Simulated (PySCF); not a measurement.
# CH3F (fluoromethane): QCISD(T)/STO-3G

Aim: the energy change on altering one bond length of CH3F (fluoromethane) at QCISD(T)/STO-3G, from 2 runs. The job is set up through a Python script.

The results are computed with PySCF 2.14.0.

8 further runs of the same task are left out: 8 set aside as unsound or not needed.

### Step 1. The structure to begin with

CH3F: 5 atoms, total charge 0, spin state singlet. As SMILES, `CF`. Geometry: relaxed at PBE0-D4/def2-TZVP.

Bond lengths: C1–F2 1.376 Å, C1–H3 1.092 Å, C1–H4 1.092 Å, C1–H5 1.092 Å. Angles: F2–C1–H3 109.1°, F2–C1–H4 109.1°, F2–C1–H5 109.1°, H3–C1–H4 109.9°, H3–C1–H5 109.9°, H4–C1–H5 109.9°.

### Step 2. A single-point energy at QCISD(T)/STO-3G

Input file run.py:

```python
from pyscf import gto, scf, cc

mol = gto.M(
    atom='''
C   -0.050700   0.032900   0.007800
F    1.094100  -0.710500  -0.168600
H   -0.918700  -0.626900  -0.058000
H   -0.104800   0.796000  -0.772000
H   -0.019800   0.508500   0.990700
''',
    charge=0,
    basis='sto-3g',
    verbose=4,
    max_memory=1860,
)

mf = scf.RHF(mol)
mf.conv_tol = 1e-10
mf.kernel()
if not mf.converged:
    mf = mf.newton().run(mf.mo_coeff, mf.mo_occ)

mycc = cc.QCISD(mf, frozen=2)
mycc.kernel()
e_t = mycc.qcisd_t()
e_tot = mycc.e_tot + e_t
print('E = %.10f Eh' % e_tot)
```

The run is started by

```sh
OMP_NUM_THREADS=1 python run.py
```

The program printed:

```text
PySCF version 2.14.0

[INPUT] num. atoms = 5
[INPUT] num. electrons = 18
[INPUT] charge = 0
[INPUT] spin (= nelec alpha-beta = 2S) = 0
[INPUT] symmetry False subgroup None
[INPUT] Mole.unit = angstrom
[INPUT] Symbol           X                Y                Z      unit          X                Y                Z       unit  Magmom
[INPUT]  1 C     -0.050700000000   0.032900000000   0.007800000000 AA   -0.095809114515   0.062171989498   0.014739863772 Bohr   0.0
[INPUT]  2 F      1.094100000000  -0.710500000000  -0.168600000000 AA    2.067549352887  -1.342650411503  -0.318607824602 Bohr   0.0
[INPUT]  3 H     -0.918700000000  -0.626900000000  -0.058000000000 AA   -1.736091390638  -1.184669307490  -0.109604115225 Bohr   0.0
[INPUT]  4 H     -0.104800000000   0.796000000000  -0.772000000000 AA   -0.198043297854   1.504221995154  -1.458868568164 Bohr   0.0
[INPUT]  5 H     -0.019800000000   0.508500000000   0.990700000000 AA   -0.037416577266   0.960925734341   1.872151671607 Bohr   0.0

nuclear repulsion = 37.4512500732958
number of shells = 9
number of NR pGTOs = 39
number of NR cGTOs = 13
basis = sto-3g
ecp = {}

******** <class 'pyscf.scf.hf.RHF'> ********
method = RHF
initial guess = minao
damping factor = 0
level_shift factor = 0
DIIS = <class 'pyscf.scf.diis.CDIIS'>
diis_start_cycle = 1
diis_space = 8
diis_damp = 0
SCF conv_tol = 1e-10
SCF conv_tol_grad = None
SCF max_cycles = 50
direct_scf = True
direct_scf_tol = 1e-13
Set gradient conv threshold to 1e-05
Initial guess from minao.
init E= -137.096374986178
  HOMO = -0.375952268948302  LUMO = 0.375863570528709  gap/eV = 20.45795
cycle= 1 E= -137.106824255754  delta_E= -0.0104  |g|= 0.37  |ddm|= 2.34
  HOMO = -0.317819121201163  LUMO = 0.575347270020712  gap/eV = 24.30430
cycle= 2 E= -137.165442842522  delta_E= -0.0586  |g|= 0.0882  |ddm|= 0.621
  HOMO = -0.401984964695329  LUMO = 0.606275962335107  gap/eV = 27.43618
cycle= 3 E= -137.168114599509  delta_E= -0.00267  |g|= 0.022  |ddm|= 0.12
  HOMO = -0.417008702956483  LUMO = 0.596982630153812  gap/eV = 27.59211
cycle= 4 E= -137.168410232844  delta_E= -0.000296  |g|= 0.0032  |ddm|= 0.0513
  HOMO = -0.416002534052547  LUMO = 0.598297371250984  gap/eV = 27.60051
cycle= 5 E= -137.168416340831  delta_E= -6.11e-06  |g|= 0.000335  |ddm|= 0.00833
  HOMO = -0.416180447324127  LUMO = 0.598283876520617  gap/eV = 27.60498
cycle= 6 E= -137.168416395551  delta_E= -5.47e-08  |g|= 1.52e-05  |ddm|= 0.000683
  HOMO = -0.416187305238491  LUMO = 0.59825815075529  gap/eV = 27.60447
cycle= 7 E= -137.168416395652  delta_E= -1.01e-10  |g|= 1.52e-06  |ddm|= 2.8e-05
  HOMO = -0.416187968118528  LUMO = 0.598259584855435  gap/eV = 27.60452
cycle= 8 E= -137.168416395653  delta_E= -7.39e-13  |g|= 6.56e-08  |ddm|= 2.56e-06
  HOMO = -0.416187873841597  LUMO = 0.598259413993895  gap/eV = 27.60452
Extra cycle  E= -137.168416395653  delta_E= 1.14e-13  |g|= 1.28e-08  |ddm|= 8.88e-08
converged SCF energy = -137.168416395653

******** <class 'pyscf.cc.qcisd.QCISD'> ********
QCISD nocc = 7, nmo = 11
frozen orbitals 2
max_cycle = 50
direct = 0
conv_tol = 1e-07
conv_tol_normt = 1e-05
diis_space = 6
diis_start_cycle = 0
diis_start_energy_diff = 1e+09
Init t2, MP2 energy = -137.236208893755  E_corr(MP2) -0.067792498101992
Init E_corr(QCISD) = -0.0677924981019922
cycle = 1  E_corr(QCISD) = -0.0843071166819504  dE = -0.0165146186  norm(t1,t2) = 0.0396242
cycle = 2  E_corr(QCISD) = -0.0900742030696039  dE = -0.00576708639  norm(t1,t2) = 0.0146612
cycle = 3  E_corr(QCISD) = -0.0932733326628995  dE = -0.00319912959  norm(t1,t2) = 0.0058456
cycle = 4  E_corr(QCISD) = -0.0934610144966503  dE = -0.000187681834  norm(t1,t2) = 0.000905502
cycle = 5  E_corr(QCISD) = -0.0934579317603027  dE = 3.08273635e-06  norm(t1,t2) = 0.000350604
cycle = 6  E_corr(QCISD) = -0.0934612483431976  dE = -3.31658289e-06  norm(t1,t2) = 4.58846e-05
cycle = 7  E_corr(QCISD) = -0.0934617123251282  dE = -4.63981931e-07  norm(t1,t2) = 1.4998e-05
cycle = 8  E_corr(QCISD) = -0.0934619051251259  dE = -1.92799998e-07  norm(t1,t2) = 4.0381e-06
cycle = 9  E_corr(QCISD) = -0.093461959443051  dE = -5.43179251e-08  norm(t1,t2) = 1.32678e-06
QCISD converged
E(QCISD) = -137.2618783550956  E_corr = -0.09346195944305098
QCISD(T) correction = -0.000718493775547762
E = -137.2625968489 Eh
```

Run time: 0.62 s. Hardware: 1 thread of Intel Xeon Platinum 8488C (Sapphire Rapids), shared host; peak memory 0.1 GiB.

### Step 3. The distorted shape at the same level

Input file run.py:

```python
from pyscf import gto, scf, cc

mol = gto.M(
    atom='''
C        0.383276       0.362782       0.040698
F        1.528076      -0.380618      -0.135702
H       -0.918700      -0.626900      -0.058000
H        0.329176       1.125882      -0.739102
H        0.414176       0.838382       1.023598
''',
    basis='sto-3g',
    verbose=4,
    max_memory=1860,
)

myscf = scf.RHF(mol)
myscf.conv_tol = 1e-10
myscf.kernel()
if not myscf.converged:
    myscf = myscf.newton().run(myscf.mo_coeff, myscf.mo_occ)

mycc = cc.QCISD(myscf, frozen=2)
mycc.kernel()
e_t = mycc.qcisd_t()
e_final = mycc.e_tot + e_t
print('E = %.10f Eh' % e_final)
```

The run is started by

```sh
OMP_NUM_THREADS=1 python run.py
```

The program printed:

```text
PySCF version 2.14.0

[INPUT] num. atoms = 5
[INPUT] num. electrons = 18
[INPUT] charge = 0
[INPUT] spin (= nelec alpha-beta = 2S) = 0
[INPUT] symmetry False subgroup None
[INPUT] Mole.unit = angstrom
[INPUT] Symbol           X                Y                Z      unit          X                Y                Z       unit  Magmom
[INPUT]  1 C      0.383276000000   0.362782000000   0.040698000000 AA    0.724286670119   0.685558622922   0.076908073818 Bohr   0.0
[INPUT]  2 F      1.528076000000  -0.380618000000  -0.135702000000 AA    2.887645137521  -0.719263778080  -0.256439614556 Bohr   0.0
[INPUT]  3 H     -0.918700000000  -0.626900000000  -0.058000000000 AA   -1.736091390638  -1.184669307490  -0.109604115225 Bohr   0.0
[INPUT]  4 H      0.329176000000   1.125882000000  -0.739102000000 AA    0.622052486780   2.127608628578  -1.396700358118 Bohr   0.0
[INPUT]  5 H      0.414176000000   0.838382000000   1.023598000000 AA    0.782679207368   1.584312367765   1.934319881653 Bohr   0.0

nuclear repulsion = 35.9345410724411
number of shells = 9
number of NR pGTOs = 39
number of NR cGTOs = 13
basis = sto-3g
ecp = {}

******** <class 'pyscf.scf.hf.RHF'> ********
method = RHF
initial guess = minao
damping factor = 0
level_shift factor = 0
DIIS = <class 'pyscf.scf.diis.CDIIS'>
diis_start_cycle = 1
diis_space = 8
diis_damp = 0
SCF conv_tol = 1e-10
SCF conv_tol_grad = None
SCF max_cycles = 50
direct_scf = True
direct_scf_tol = 1e-13
Set gradient conv threshold to 1e-05
Initial guess from minao.
init E= -136.783432107856
  HOMO = -0.270530901761899  LUMO = 0.190141877899933  gap/eV = 12.53554
cycle= 1 E= -136.984328752716  delta_E= -0.201  |g|= 0.39  |ddm|= 2.33
  HOMO = -0.309146108895882  LUMO = 0.26991606305007  gap/eV = 15.75708
cycle= 2 E= -137.045352607964  delta_E= -0.061  |g|= 0.122  |ddm|= 0.668
  HOMO = -0.339553314885226  LUMO = 0.314620818061586  gap/eV = 17.80098
cycle= 3 E= -137.050584030092  delta_E= -0.00523  |g|= 0.0274  |ddm|= 0.162
  HOMO = -0.349386512317335  LUMO = 0.314267778702836  gap/eV = 18.05895
cycle= 4 E= -137.051101756465  delta_E= -0.000518  |g|= 0.00578  |ddm|= 0.0631
  HOMO = -0.349129638174017  LUMO = 0.314836808461374  gap/eV = 18.06745
cycle= 5 E= -137.051129029995  delta_E= -2.73e-05  |g|= 0.00109  |ddm|= 0.0157
  HOMO = -0.349276750931764  LUMO = 0.3150191944661  gap/eV = 18.07641
cycle= 6 E= -137.051129899346  delta_E= -8.69e-07  |g|= 6.62e-05  |ddm|= 0.00301
  HOMO = -0.349301039653079  LUMO = 0.315008207920819  gap/eV = 18.07678
cycle= 7 E= -137.051129902284  delta_E= -2.94e-09  |g|= 1.29e-05  |ddm|= 0.000184
  HOMO = -0.349299771850603  LUMO = 0.315006491248498  gap/eV = 18.07669
cycle= 8 E= -137.051129902412  delta_E= -1.29e-10  |g|= 4.54e-06  |ddm|= 3.19e-05
  HOMO = -0.349300183670074  LUMO = 0.315006839177448  gap/eV = 18.07671
cycle= 9 E= -137.051129902431  delta_E= -1.88e-11  |g|= 3.44e-07  |ddm|= 1.65e-05
  HOMO = -0.349300194747893  LUMO = 0.315006818105935  gap/eV = 18.07671
Extra cycle  E= -137.051129902431  delta_E= -1.14e-13  |g|= 1.21e-07  |ddm|= 5.94e-07
converged SCF energy = -137.051129902431

******** <class 'pyscf.cc.qcisd.QCISD'> ********
QCISD nocc = 7, nmo = 11
frozen orbitals 2
max_cycle = 50
direct = 0
conv_tol = 1e-07
conv_tol_normt = 1e-05
diis_space = 6
diis_start_cycle = 0
diis_start_energy_diff = 1e+09
Init t2, MP2 energy = -137.141644348289  E_corr(MP2) -0.09051444585772
Init E_corr(QCISD) = -0.0905144458577265
cycle = 1  E_corr(QCISD) = -0.113499898143994  dE = -0.0229854523  norm(t1,t2) = 0.0646755
cycle = 2  E_corr(QCISD) = -0.122895662197546  dE = -0.00939576405  norm(t1,t2) = 0.0285581
cycle = 3  E_corr(QCISD) = -0.128502723662524  dE = -0.00560706146  norm(t1,t2) = 0.0125288
cycle = 4  E_corr(QCISD) = -0.129411885942277  dE = -0.00090916228  norm(t1,t2) = 0.00348777
cycle = 5  E_corr(QCISD) = -0.129378462282114  dE = 3.34236602e-05  norm(t1,t2) = 0.000840789
cycle = 6  E_corr(QCISD) = -0.129398827945776  dE = -2.03656637e-05  norm(t1,t2) = 0.00022749
cycle = 7  E_corr(QCISD) = -0.129415427465204  dE = -1.65995194e-05  norm(t1,t2) = 7.02822e-05
cycle = 8  E_corr(QCISD) = -0.12941514185993  dE = 2.85605274e-07  norm(t1,t2) = 1.59044e-05
cycle = 9  E_corr(QCISD) = -0.129414989742921  dE = 1.52117009e-07  norm(t1,t2) = 6.0037e-06
cycle = 10  E_corr(QCISD) = -0.12941499057942  dE = -8.36498565e-10  norm(t1,t2) = 2.75004e-06
QCISD converged
E(QCISD) = -137.1805448930106  E_corr = -0.1294149905794197
QCISD(T) correction = -0.00180420601457945
E = -137.1823490990 Eh
```

Wall time 0.79 s (1 thread of Intel Xeon Platinum 8488C (Sapphire Rapids), shared host); peak memory 0.1 GiB.

### Step 4. Summary of results

At QCISD(T)/STO-3G, 2 core orbitals frozen:

| quantity | value |
| --- | --- |
| first shape: total energy | -137.26260 Eh |
| first shape: dipole moment (Hartree–Fock density) | 1.15 D |
| first shape: HOMO energy (Hartree–Fock orbitals) | -11.33 eV |
| first shape: LUMO energy (Hartree–Fock orbitals) | 16.28 eV |
| first shape: HOMO–LUMO gap (Hartree–Fock orbitals) | 27.60 eV |
| first shape: correlation energy (2 core orbitals frozen) | -94.2 mEh |
| first shape: (T) correction | -0.72 mEh |
| first shape: T1 diagnostic | 0.006 |
| distorted shape: total energy | -137.18235 Eh |
| distorted shape: dipole moment (Hartree–Fock density) | 1.02 D |
| distorted shape: HOMO energy (Hartree–Fock orbitals) | -9.50 eV |
| distorted shape: LUMO energy (Hartree–Fock orbitals) | 8.57 eV |
| distorted shape: HOMO–LUMO gap (Hartree–Fock orbitals) | 18.08 eV |
| distorted shape: correlation energy (2 core orbitals frozen) | -131.2 mEh |
| distorted shape: (T) correction | -1.80 mEh |
| distorted shape: T1 diagnostic | 0.008 |
| energy change with the C1–H3 bond stretched from 1.092 to 1.638 Å | 2.184 eV |

**Reading.** With the C1–H3 bond stretched from 1.092 to 1.638 Å the energy rises by 2.18 eV (50 kcal/mol). The first shape isn't relaxed at this level, so the change isn't measured from a minimum. The minimal basis adds a large error of its own. The triples (first shape) make up 0.8 % of the correlation energy. The triples (distorted shape) make up 1.4 % of the correlation energy.
